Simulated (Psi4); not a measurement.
# Vertical ionisation from total energies

System: CS (SMILES [C-]#[S+]), singlet, geometry from GFN2-xTB. Level: Psi4 with B3LYP/6-31G*. Sums are taken with unrounded values, so a last digit can differ.

Total energies at one geometry, open shells unrestricted:

```json
[
 {"state": "charge +0, multiplicity 1", "E (Eh)": "-436.20855"},
 {"state": "charge +1, multiplicity 2", "E (Eh)": "-435.79054"},
 {"state": "charge +0, multiplicity 3", "E (Eh)": "-436.08398"}
]
```

Work out the vertical ionisation energy, the singlet-triplet gap.

IP = E(+1) - E(0) = 0.41800 Eh × 27.2114 eV/Eh = 11.37 eV. The triplet lies 0.12457 Eh = 3.39 eV above the singlet. All are values of this method in this basis, for the states on which the SCF converged; none is measured.
